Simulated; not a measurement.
Solid ammonia was calculated with PBE (plane waves, PAW).

Run with plane-wave cutoff 520 eV, 8×8×8 k mesh, Fermi–Dirac smearing 0.01 eV, scalar-relativistic PAW data made under PBE.

Properties against volume:

Shape and atoms are relaxed at each volume.

```csv
V (Å³/atom),P (GPa),direct gap at Γ (eV)
8.514,0.29,4.314
8.691,0.15,4.282
8.869,0.02,4.251
9.046,-0.09,4.222
9.224,-0.18,4.197
```

A straight line through the gaps at Γ against ln V gives a volume deformation potential dE_g(Γ)/d ln V of -1.5 eV: the gap at Γ widens under compression.

Note: the cell comes from a level without a dispersion term, which matters for the spacing of layers, chains or molecules.
